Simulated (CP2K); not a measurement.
**CH5AlO (SMILES [CH3][AlH][OH]): BLYP-D3(BJ)/DZVP-MOLOPT-SR-GTH (core potential)**

Aim: the vertical ionisation energy of CH5AlO at BLYP-D3(BJ)/DZVP-MOLOPT-SR-GTH (core potential), from 2 runs. 

Program for the calculation: CP2K 2026.2.

1 further run of the same task is left out (set aside as unsound or not needed). Runs told in other sessions of the task aren't counted.

**1. The system as given**

The species is CH5AlO (8 atoms), meant as a singlet with charge 0. SMILES: `[CH3][AlH][OH]`. The shape is that of a PBE0-D4/def2-TZVP optimisation. This is one conformer, not always the lowest.

Bond lengths: C1–Al2 1.941 Å, Al2–O3 1.701 Å, C1–H4 1.095 Å, C1–H5 1.092 Å, C1–H6 1.095 Å, Al2–H7 1.589 Å, O3–H8 0.956 Å. Angles: C1–Al2–O3 117.6°, C1–Al2–H7 124.2°, O3–Al2–H7 118.3°, Al2–C1–H4 111.0°, Al2–C1–H5 111.9°, Al2–C1–H6 111.2°, Al2–O3–H8 122.5°, H4–C1–H5 107.9°, H4–C1–H6 106.4°, H5–C1–H6 108.2°.

**2. A single-point energy at BLYP-D3(BJ)/DZVP-MOLOPT-SR-GTH (core potential)**

run.inp

```
&global
   project_name run
   run_type ENERGY
   print_level MEDIUM
&end

&force_eval
   method QS
   &dft
      basis_set_file_name BASIS_MOLOPT
      potential_file_name GTH_POTENTIALS
      &qs
         method GPW
         eps_default 1.0E-10
      &end
      &mgrid
         cutoff 400
         rel_cutoff 50
         ngrids 4
      &end
      &poisson
         periodic NONE
         poisson_solver MULTIPOLE
      &end
      &scf
         scf_guess ATOMIC
         eps_scf 1.0E-06
         max_scf 150
         added_mos 10
         &diagonalization
            algorithm STANDARD
         &end
         &mixing
            method BROYDEN_MIXING
            alpha 0.3
            nbuffer 8
         &end
      &end
      &xc
         &xc_functional BLYP
         &end
         &vdw_potential
            potential_type PAIR_POTENTIAL
            &pair_potential
               type DFTD3(BJ)
               parameter_file_name dftd3.dat
               reference_functional BLYP
               r_cutoff 15
            &end
         &end
      &end
      &print
         &moments
            periodic F
            reference COM
            max_moment 1
         &end
         &mo ON
            energies T
            occupation_numbers T
            ndigits 6
            &each
               qs_scf 0
            &end
            add_last NUMERIC
         &end
         &hirshfeld OFF
         &end
      &end
   &end
   &subsys
      &cell
         abc 10.2 11.3 9.2
         periodic NONE
      &end
      &coord
         UNIT bohr
         C     -1.4700180     1.8560890    -0.1339816
         Al     1.0954742    -0.7449300    -0.4533453
         O      1.0291448    -3.1679369     1.6569119
         H     -0.6143500     3.6934697     0.2821361
         H     -2.8183375     1.4274991     1.3687286
         H     -2.5241072     2.0881474    -1.8987968
         H      3.2442818    -0.7454970    -2.5515082
         H      2.2321445    -4.5147447     1.6242196
      &end
      &topology
         &center_coordinates
         &end
      &end
      &kind C
         basis_set DZVP-MOLOPT-SR-GTH-q4
         potential GTH-BLYP-q4
      &end
      &kind Al
         basis_set DZVP-MOLOPT-SR-GTH-q3
         potential GTH-BLYP-q3
      &end
      &kind O
         basis_set DZVP-MOLOPT-SR-GTH-q6
         potential GTH-BLYP-q6
      &end
      &kind H
         basis_set DZVP-MOLOPT-SR-GTH-q1
         potential GTH-BLYP-q1
      &end
   &end
&end
```

Run with:

```sh
$ OMP_NUM_THREADS=1 cp2k.psmp -i run.inp > run.out 2>&1
```

Log (excerpt; [...] marks lines left out):

```text
CP2K| version string:                                       CP2K version 2026.2
[...]
 GLOBAL| Method name                                                        CP2K
[...]
 GLOBAL| Run type                                                         ENERGY
[...]
 DFT| Spin restricted Kohn-Sham (RKS) calculation                            RKS
 DFT| Multiplicity                                                             1
[...]
 DFT| Charge                                                                   0
[...]
 FUNCTIONAL| BECKE88:
 FUNCTIONAL| LYP:
[...]
 QS| Method:                                                                 GPW
[...]
 QS| Density cutoff [a.u.]:                                                200.0
[...]
 QS| Relative density cutoff [a.u.]:                                        25.0
[...]
                             - Atoms:                                          8
[...]
                             - Spherical basis functions:                     64
[...]
 Number of electrons:                                                         18
[...]
     1 NoMix/Diag. 0.30E+00    1.6     1.06474475       -25.9226753652 -2.59E+01
[...]
    23 Broy./Diag. 0.30E+00    2.6     0.00000082       -26.7326278683 -4.03E-06
  *** SCF run converged in    23 steps ***
[...]
  Overlap energy of the core charge distribution:               0.00000085947876
  Self energy of the core charge distribution:                -67.76492298411046
  Core Hamiltonian energy:                                     19.93133527594111
  Hartree energy:                                              28.92340020961334
  Exchange-correlation energy:                                 -7.81404690150292
  Dispersion energy:                                           -0.00839432771509
  Total energy:                                               -26.73262786829526
[...]
                     Mulliken Population Analysis
 #  Atom  Element  Kind  Atomic population                           Net charge
       1     C        1          4.397021                             -0.397021
       2     Al       2          2.467307                              0.532693
       3     O        3          6.461118                             -0.461118
       4     H        4          0.946545                              0.053455
       5     H        4          0.942212                              0.057788
       6     H        4          0.946393                              0.053607
       7     H        4          0.956850                              0.043150
       8     H        4          0.882554                              0.117446
 # Total charge                             18.000000                  0.000000
[...]
  Dipole moment [Debye]
    X=  0.5708822E+00 Y= -0.1645462E-01 Z= -0.5497721E+00  Total=      0.7927336
 ENERGY| Total FORCE_EVAL ( QS ) energy [hartree]            -26.732627868295260
[...]
```

It took 59 s on 1 thread of Arm Neoverse N1, shared host; peak memory 1.5 GiB.

**3. The doublet cation, same level**

mol.inp

```
&FORCE_EVAL
   METHOD Quickstep
   &DFT
      BASIS_SET_FILE_NAME BASIS_MOLOPT
      POTENTIAL_FILE_NAME GTH_POTENTIALS
      CHARGE 1
      MULTIPLICITY 2
      SPIN_POLARIZED T
      &QS
         METHOD GPW
         EPS_DEFAULT 1.0E-10
      &END QS
      &MGRID
         CUTOFF 400
         REL_CUTOFF 50
         NGRIDS 4
      &END MGRID
      &POISSON
         PERIODIC NONE
         POISSON_SOLVER MULTIPOLE
      &END POISSON
      &SCF
         SCF_GUESS ATOMIC
         EPS_SCF 1.0E-05
         MAX_SCF 40
         &OT
            MINIMIZER DIIS
            PRECONDITIONER FULL_ALL
         &END OT
         &OUTER_SCF
            EPS_SCF 1.0E-05
            MAX_SCF 2
         &END OUTER_SCF
      &END SCF
      &XC
         &XC_FUNCTIONAL BLYP
         &END XC_FUNCTIONAL
         &VDW_POTENTIAL
            POTENTIAL_TYPE PAIR_POTENTIAL
            &PAIR_POTENTIAL
               TYPE DFTD3(BJ)
               PARAMETER_FILE_NAME dftd3.dat
               REFERENCE_FUNCTIONAL BLYP
               R_CUTOFF 15
            &END PAIR_POTENTIAL
         &END VDW_POTENTIAL
      &END XC
      &PRINT
         &MOMENTS
            PERIODIC F
            REFERENCE COM
            MAX_MOMENT 1
         &END MOMENTS
         &MO_CUBES
            NLUMO 2
            NHOMO -1
            WRITE_CUBE F
         &END MO_CUBES
         &HIRSHFELD OFF
         &END HIRSHFELD
      &END PRINT
   &END DFT
   &SUBSYS
      &CELL
         ABC 10.2 11.3 9.2
         PERIODIC NONE
      &END CELL
      &COORD
         C     -0.777900     0.982200    -0.070900
         Al     0.579700    -0.394200    -0.239900
         O      0.544600    -1.676400     0.876800
         H     -0.325100     1.954500     0.149300
         H     -1.491400     0.755400     0.724300
         H     -1.335700     1.105000    -1.004800
         H      1.716800    -0.394500    -1.350200
         H      1.181200    -2.389100     0.859500
      &END COORD
      &TOPOLOGY
         &CENTER_COORDINATES
         &END CENTER_COORDINATES
      &END TOPOLOGY
      &KIND C
         BASIS_SET DZVP-MOLOPT-SR-GTH-q4
         POTENTIAL GTH-BLYP-q4
      &END KIND
      &KIND Al
         BASIS_SET DZVP-MOLOPT-SR-GTH-q3
         POTENTIAL GTH-BLYP-q3
      &END KIND
      &KIND O
         BASIS_SET DZVP-MOLOPT-SR-GTH-q6
         POTENTIAL GTH-BLYP-q6
      &END KIND
      &KIND H
         BASIS_SET DZVP-MOLOPT-SR-GTH-q1
         POTENTIAL GTH-BLYP-q1
      &END KIND
   &END SUBSYS
&END FORCE_EVAL
&GLOBAL
   PROJECT_NAME mol
   RUN_TYPE ENERGY
   PRINT_LEVEL MEDIUM
&END GLOBAL
```

Run with:

```sh
$ OMP_NUM_THREADS=1 cp2k.psmp -i mol.inp -o mol.out
```

Log (excerpt; [...] marks lines left out):

```text
CP2K| version string:                                       CP2K version 2026.2
[...]
 GLOBAL| Method name                                                        CP2K
[...]
 GLOBAL| Run type                                                         ENERGY
[...]
 DFT| Spin unrestricted (spin-polarized) Kohn-Sham calculation               UKS
 DFT| Multiplicity                                                             2
[...]
 DFT| Charge                                                                   1
[...]
 FUNCTIONAL| BECKE88:
 FUNCTIONAL| LYP:
[...]
 QS| Method:                                                                 GPW
[...]
 QS| Density cutoff [a.u.]:                                                200.0
[...]
 QS| Relative density cutoff [a.u.]:                                        25.0
[...]
                             - Atoms:                                          8
[...]
                             - Spherical basis functions:                     64
[...]
 Number of electrons:                                                          9
[...]
     1 OT DIIS     0.15E+00    3.2     0.15065887       -24.4365703188 -2.44E+01
[...]
     4 OT DIIS     0.15E+00    3.6     0.00000485       -26.3742544621 -6.57E-08
  *** SCF run converged in     4 steps ***
[...]
  Overlap energy of the core charge distribution:               0.00000085947824
  Self energy of the core charge distribution:                -67.76492298411046
  Core Hamiltonian energy:                                     19.61392764809872
  Hartree energy:                                              29.27486354443316
  Exchange-correlation energy:                                 -7.48972920230454
  Dispersion energy:                                           -0.00839432769329
  Total energy:                                               -26.37425446209815
[...]
  Dipole moment [Debye]
    X=  0.1018310E+01 Y=  0.1404863E+01 Z= -0.2202785E+01  Total=      2.8040786
[...]
 HOMO - LUMO gap [eV] :    0.472215
 ENERGY| Total FORCE_EVAL ( QS ) energy [hartree]            -26.374254462098154
[...]
```

Run time: 2.7 min. Hardware: 1 thread of Arm Neoverse N1, shared host; peak memory 1.1 GiB.

**4. What came out**

At BLYP-D3(BJ)/DZVP-MOLOPT-SR-GTH (core potential):

| quantity | value |
| --- | --- |
| singlet CH5AlO: total energy | -26.73263 Eh |
| singlet CH5AlO: dipole moment | 0.79 D |
| singlet CH5AlO: HOMO energy | -6.47 eV |
| singlet CH5AlO: LUMO energy | -0.85 eV |
| singlet CH5AlO: HOMO–LUMO gap | 5.62 eV |
| singlet CH5AlO: dispersion energy | -22.04 kJ/mol |
| doublet cation: total energy | -26.37425 Eh |
| doublet cation: HOMO energy (highest over α and β) | -13.48 eV |
| doublet cation: LUMO energy (lowest over α and β) | -13.00 eV |
| doublet cation: dispersion energy | -22.04 kJ/mol |
| doublet cation: ⟨S²⟩ | 0.757 |
| vertical ionisation energy (to the doublet cation) | 9.752 eV |

Removing an electron at fixed nuclei costs 9.75 eV (225 kcal/mol). −ε(HOMO) before ionisation, 6.47 eV, is 3.28 eV below this ionisation energy.
